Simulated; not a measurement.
## Energy profile

The step: CH₂F ([CH2][F]) + CH₂O ([CH2][O]) → C₂H₄FO ([O][CH2][CH2][F]); bonds formed: C1–C3 (atoms numbered as in the saddle structure below).

```tsv
atom	x (Å)	y (Å)	z (Å)
C1	-0.9459	-0.5280	-0.4617
O2	-1.4459	-1.1797	0.4372
C3	0.8448	0.4519	0.4729
F4	1.4264	1.1777	-0.4746
H5	-0.2651	-0.9866	-1.2048
H6	-1.3177	0.4808	-0.7264
H7	1.3843	-0.4505	0.7368
H8	0.3191	1.0346	1.2206
```

Electronic energies by CCSD(T) at an estimated basis limit (MP2 extrapolated from triple and quadruple zeta, plus CCSD(T) − MP2 in triple zeta), on PBE0-D4/def2-TZVP structures; C₂H₄FO, doublet; no counterpoise correction; spin–orbit coupling, which lowers free halogen atoms and radicals such as OH and SH, is left out. Computed with an electronic-structure code (basis: def2-TZVPP and def2-QZVPP); correlated methods freeze the cores; orbitals are unrestricted. Extrapolation: Hartree–Fock as exp(−7.88 √X), correlation as X^−2.97.

Problem. Give the profile in eV, counted from the separated reactants. (To be estimated.)

Solution. By the calculation:
```json
{"point": "separated: CH₂O (linked as [CH2][O]; C1, O2, H5, H6; singlet) + CH₂F (linked as [CH2][F]; C3, F4, H7, H8; doublet)", "eV": "0.000"}
{"point": "start structure", "eV": "-0.058"}
{"point": "saddle", "eV": "0.141"}
{"point": "end structure", "eV": "-0.650"}
```

No T1 diagnostic of these runs exceeds 0.026. ⟨S²⟩ of the unrestricted Hartree–Fock references: 0.76 to 0.89 (a pure state has 0.75). The unrestricted reference is spin-contaminated, which hurts MP2 most.

For scale, one of the runs: CCSD(T)/def2-TZVPP, 180 basis functions (an equivalent command: `dft run in.yaml --threads 4`). Hardware: 4 CPU threads, shared host. Wall time 91 s; peak host memory 5 GiB.
